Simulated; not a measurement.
The input, for the program:

```yaml
crystal:
  periodic: [false, false, false]
  atoms:
    - {symbol: Co, position_ang: [0.000000, 0.000000, 0.000000]}
    - {symbol: H, position_ang: [0.000000, 0.000000, 1.524200]}
basis:
  gaussian: {orbitals: "6-31G*"}
total_charge: 1
magnetization: {spin_polarized: false, initial_magnetization: 1}
correlation: {method: CCSDT(Q), electrons: valence}
```

```sh
$ dft run in.yaml --threads 1 --pin off --events-out ev --progress --plain --max-ram 2393MiB
```

**Question.** How does this run end?

**Answer.** Refused. The input was made wrong on purpose (a method name that the input doesn't accept), so the run isn't a sound calculation of what was asked.
```
Error: YAML parse error: error: line 10 column 23: unknown variant `CCSDT(Q)`, expected one of mp2, rpa, ccsd, ccsd_t, bccd, bccd_t, ccsdt, ccsdt_q, ccsdt_q_b, ccsdtq, fci, sc_nevpt2, fic_nevpt4_sd, fic_mrcisd_q, fic_mrcisd_q_relaxed
  --> <input>:10:23
   |
 8 | total_charge: 1
 9 | magnetization: {spin_polarized: false, initial_magnetization: 1}
10 | correlation: {method: CCSDT(Q), electrons: valence}
   |                       ^ unknown variant `CCSDT(Q)`, expected one of mp2, rpa, ccsd, ccsd_t, bccd, bccd_t, ccsdt, ccsdt_q, ccsdt_q_b, ccsdtq, fci, sc_nevpt2, fic_nevpt4_sd, fic_mrcisd_q, fic_mrcisd_q_relaxed
```

Timing: the CCSD(T)/6-31G* run behind this (2 atoms in its input) lasted 0.06 s of wall time on one thread of AMD EPYC. The host was shared, so the time is rough. The program was a development build.
